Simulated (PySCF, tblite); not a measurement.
**A complex of ammonia and dimethyl ether**

A gas-phase complex of ammonia and dimethyl ether; neutral, singlet. The structure comes from a short search (6 tight-binding starts) and was relaxed by PBE0-D3(BJ)/def2-SVPD; another way of binding may lie lower. No frequency run checks that it is a minimum.

| part | name | SMILES | atoms | charge | multiplicity |
| --- | --- | --- | --- | --- | --- |
| 1 | ammonia | N | 1–4 | 0 | 1 |
| 2 | dimethyl ether | COC | 5–13 | 0 | 1 |

| atom | part | x (Å) | y (Å) | z (Å) |
| --- | --- | --- | --- | --- |
| N1 | 1 | -0.038 | -0.223 | -0.014 |
| H2 | 1 | 0.939 | -0.419 | 0.186 |
| H3 | 1 | -0.179 | -0.430 | -0.998 |
| H4 | 1 | -0.174 | 0.782 | 0.109 |
| C5 | 2 | -1.083 | 2.503 | 2.101 |
| O6 | 2 | -0.977 | 2.624 | 0.709 |
| C7 | 2 | -2.220 | 2.613 | 0.066 |
| H8 | 2 | -0.067 | 2.504 | 2.516 |
| H9 | 2 | -1.648 | 3.350 | 2.533 |
| H10 | 2 | -1.584 | 1.560 | 2.384 |
| H11 | 2 | -2.040 | 2.691 | -1.013 |
| H12 | 2 | -2.769 | 1.676 | 0.271 |
| H13 | 2 | -2.845 | 3.466 | 0.387 |

Contacts between parts, classed by geometry: H4···O6 2.098 Å (hydrogen bond, 162°).

Interaction energies are complex less parts, with the parts frozen as they stand in it; counterpoise-corrected, in kcal/mol (PySCF).

Q: How strongly do the parts interact, level by level?

A: 
```tsv
level	interaction	superposition error removed
wB97M-D3(BJ)/def2-TZVPD	-3.10	-0.14
PBE0-D3(BJ)/def2-TZVPD	-3.13	-0.12
RI-MP2/def2-TZVPD	-2.80	-0.69
```

Q: What holds them together? Decompose the wB97M-D3(BJ)/def2-TZVPD energy: frozen parts, their antisymmetrised product, then relaxation.

A: electrostatic -5.2, Pauli repulsion +5.2, orbital relaxation -1.9, dispersion correction -1.4 kcal/mol, which sum to the value before the counterpoise correction; the Pauli term holds the exchange-correlation of the frozen density too. Of the attraction, 62 % is electrostatic, 22 % is orbital relaxation, 16 % is dispersion correction.

The parts were also relaxed and run alone, at the levels used for the complex: shieldings by PBE0/pcSseg-2; core levels by delta-SCF with SCAN, pcX-2 on the ionised atom and pcseg-1 elsewhere, spin-free X2C.

Q: How do these values change when the complex forms?

A: 
```csv
property,alone,in the complex,change
N1–H4 bond (Å),1.016,1.021,+0.005
shielding of H4 (ppm),31.49,29.53,-1.96
shielding of O6 (ppm),331.6,328.1,-3.5
shielding of N1 (ppm),262.5,263.8,+1.3
N1 1s core level (eV),405.54,404.79,-0.76
C5 1s core level (eV),292.25,292.27,+0.02
O6 1s core level (eV),538.55,538.64,+0.09
```

Cost: 6 timed runs behind this (inputs of 13 atoms) needed 6.7 to 50 s of wall time each (median 19 s), on one thread of Arm Neoverse V2. Of these: PBE0/pcSseg-2 NMR shielding in PySCF, 32 s. The hosts were shared, so the times are rough.
